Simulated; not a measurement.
# SiH3F (SMILES F[SiH3]): HF/STO-3G

What is the energy change on altering one bond length of SiH3F at HF/STO-3G? 

The results are computed with an electronic-structure code.

52 further runs of the same task are left out: 1 that didn't finish, 51 set aside as unsound or not needed.

## (1) The structure to begin with

SiH3F: 5 atoms, total charge 0, spin state singlet. SMILES: `F[SiH3]`. The shape is that of a PBE0-D4/def2-TZVP optimisation.

Bond lengths: F1–Si2 1.600 Å, Si2–H3 1.482 Å, Si2–H4 1.482 Å, Si2–H5 1.482 Å. Angles: F1–Si2–H3 108.3°, F1–Si2–H4 108.3°, F1–Si2–H5 108.3°, H3–Si2–H4 110.6°, H3–Si2–H5 110.6°, H4–Si2–H5 110.6°.

## (2) A single-point energy at HF/STO-3G

The input, run.yaml:

```yaml
basis:
  gaussian:
    orbitals: STO-3G
crystal:
  periodic: [false, false, false]
  atoms:
    - {symbol: F, position_ang: [-1.274600, 0.162800, 0.858000]}
    - {symbol: Si, position_ang: [0.043300, -0.019300, -0.030700]}
    - {symbol: H, position_ang: [-0.367800, -0.192600, -1.443700]}
    - {symbol: H, position_ang: [0.768600, -1.217900, 0.451600]}
    - {symbol: H, position_ang: [0.880500, 1.193400, 0.123400]}
hamiltonian:
  xc: hf
accuracy: high
output: {orbitals: {seedname: orbitals}}
```

The run is started by

```bash
$ dft run run.yaml --threads 1 --pin off --max-ram 3480MiB --events-out events.jsonl --progress --plain --runs-dir runs
```

The log of the run:

```text
Warning: RAYON_NUM_THREADS=1 ignored (pool sized by the plan → 1); use --threads N
Functional definition: HF
  name "HF"
  exchange = exact_x
  correlation = 0
291 factors; integrals over basis functions are off by at most 3.3e-8 eV
mean field evaluation 1: about -10485.5566 eV, gradient 1.6e1 eV
mean field evaluation 2: about -10485.5753 eV, gradient 1.6e1 eV
mean field evaluation 4: about -10486.8668 eV, gradient 9.9e-1 eV
mean field evaluation 8: about -10486.8730 eV, gradient 2.0e-6 eV
mean field -10486.87298358 eV, -385.3854738887 hartree, gradient 3.3e-8 eV, S^2 0.000000; 0 other end points of the search recorded, 0 dependent functions left out
reference -10486.87298358 eV, -385.3854738887 hartree; 13, 13 occupied and 4, 4 virtual orbitals, 291 factors
Total energy: -10486.87298358 eV, -385.3854738887 hartree
```

Run time: 0.08 s. Hardware: 1 thread of Intel Xeon 6975P-C (Granite Rapids), shared host.

## (3) The distorted shape at the same level

The input, job.yaml:

```yaml
crystal:
  periodic: [false, false, false]
  atoms:
    - {symbol: F, position_ang: [-0.781271, 0.370764, 2.553632]}
    - {symbol: Si, position_ang: [0.536629, 0.188664, 1.664932]}
    - {symbol: H, position_ang: [-0.367800, -0.192600, -1.443700]}
    - {symbol: H, position_ang: [1.261929, -1.009936, 2.147232]}
    - {symbol: H, position_ang: [1.373829, 1.401364, 1.819032]}
basis:
  gaussian:
    orbitals: STO-3G
output: {orbitals: {seedname: orbitals}}
accuracy: high
hamiltonian:
  xc: hf
```

The run is started by

```bash
$ dft run job.yaml --threads 1 --pin off --max-ram 3480MiB --events-out events.jsonl --progress --plain --runs-dir runs
```

The log of the run:

```text
Warning: RAYON_NUM_THREADS=1 ignored (pool sized by the plan → 1); use --threads N
[... 4 set-up lines as earlier in the session ...]
288 factors; integrals over basis functions are off by at most 3.1e-8 eV
mean field evaluation 1: about -10471.8649 eV, gradient 2.2e1 eV
mean field evaluation 2: about -10471.8802 eV, gradient 2.2e1 eV
mean field evaluation 4: about -10477.0537 eV, gradient 8.4e0 eV
mean field evaluation 8: about -10477.7977 eV, gradient 1.9e-2 eV
mean field evaluation 16: about -10473.9728 eV, gradient 9.5e0 eV
mean field -10477.79316160 eV, -385.0517965854 hartree, gradient 1.5e-8 eV, S^2 0.000000; 0 other end points of the search recorded, 0 dependent functions left out
reference -10477.79316160 eV, -385.0517965854 hartree; 13, 13 occupied and 4, 4 virtual orbitals, 288 factors
Total energy: -10477.79316160 eV, -385.0517965854 hartree
```

Wall time 0.08 s (1 thread of Intel Xeon 6975P-C (Granite Rapids), shared host).

## (4) What came out

At HF/STO-3G:

| quantity | value |
| --- | --- |
| first shape: total energy | -385.38547 Eh |
| first shape: HOMO energy | -10.43 eV |
| first shape: LUMO energy | 13.48 eV |
| first shape: HOMO–LUMO gap | 23.91 eV |
| distorted shape: total energy | -385.05180 Eh |
| distorted shape: HOMO energy | -4.09 eV |
| distorted shape: LUMO energy | 2.19 eV |
| distorted shape: HOMO–LUMO gap | 6.28 eV |
| energy change with the Si2–H3 bond stretched from 1.482 to 3.260 Å | 9.080 eV |

**Reading.** One bond (distorted shape) is far stretched, which a spin-restricted single reference describes badly; a broken-symmetry solution may lie lower. With the Si2–H3 bond stretched from 1.482 to 3.260 Å the energy rises by 9.08 eV (876 kJ/mol). The first shape isn't relaxed at this level, so the change isn't measured from a minimum. A restricted reference can't describe the breaking bond well at this length. The minimal basis adds a large error of its own.
